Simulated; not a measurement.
`CC1(O)C=C1` → `[CH2]` (triplet) + `OC1C=C1` at 600 K and 1 bar (formal loss of a carbene).

Calculated with an electronic-structure code (gas phase, PBE0-D4/def2-TZVP geometries, no zero-point term in ΔE). CBS: MP2 limit from def2 TZ/QZ plus the TZ coupled-cluster correction, frozen cores. This one scheme is used for every species. Triplets are unrestricted, without spin–orbit coupling. One conformer a species, not always the lowest.

```csv
species,CCSD(T)/CBS energy (Eh),H − E (kJ/mol),S (J/(mol·K))
`CC1(O)C=C1`,-230.89931,287.9,387.2
`[CH2]` (triplet),-39.09499,66.5,220.8
`OC1C=C1`,-191.63151,201.5,339.6
```

H − E and S are ideal-gas, rigid-rotor, harmonic terms from PBE0-D4/def2-TZVP, for one conformer and one mirror image of each species, with the whole ground term of open shells counted as degenerate. 1 Eh = 2625.50 kJ/mol, R = 8.31446 J/(mol·K).

Problem. By hand: ΔE, ΔH, ΔS and ΔG.

Solution. ΔE = (-39.09499) + (-191.63151) − (-230.89931) = 0.17281 Eh = 453.7 kJ/mol. Δ(H − E) = 66.5 + 201.5 − 287.9 = -19.9, so ΔH = 433.8 kJ/mol. ΔS = 220.8 + 339.6 − 387.2 = 173.2 J/(mol·K). ΔG = 433.8 − 600 × (173.2)/1000 = 329.9 kJ/mol.

Problem. By hand: the equilibrium constant, and the temperature at which ΔG would vanish if ΔH and ΔS stayed fixed.

Solution. log₁₀ K = −ΔG/(RT ln 10) = -28.7. ΔG = 0 at ΔH/ΔS = 2505 K, far beyond where these terms or the molecules hold.

The number of gas molecules changes by +1, which sets the sign of ΔS. A doubt of 5 kJ/mol in ΔE shifts log₁₀ K by 0.4 here. Other conformers and mirror images would add mixing entropy, several J/(mol·K) or more a flexible species. A triplet takes part, so the spin changes. These are equilibria of isolated gas molecules and say nothing of rates. Largest T1 diagnostic: 0.011 (customary marks: 0.02 for closed shells, 0.045 for open ones).

Wall-clock times of runs on species here (3 to 11 atoms): PBE0-D4/def2-TZVP relaxation (3 runs), 2.4 to 23 s each; PBE0-D4/def2-TZVP vibrational analysis (3 runs), 1.9 s to 1.8 min each. They ran on 2 to 4 threads of various AMD EPYC, Arm Neoverse and Intel Xeon processors. The hosts were shared, so the times are rough. The program was a development build.
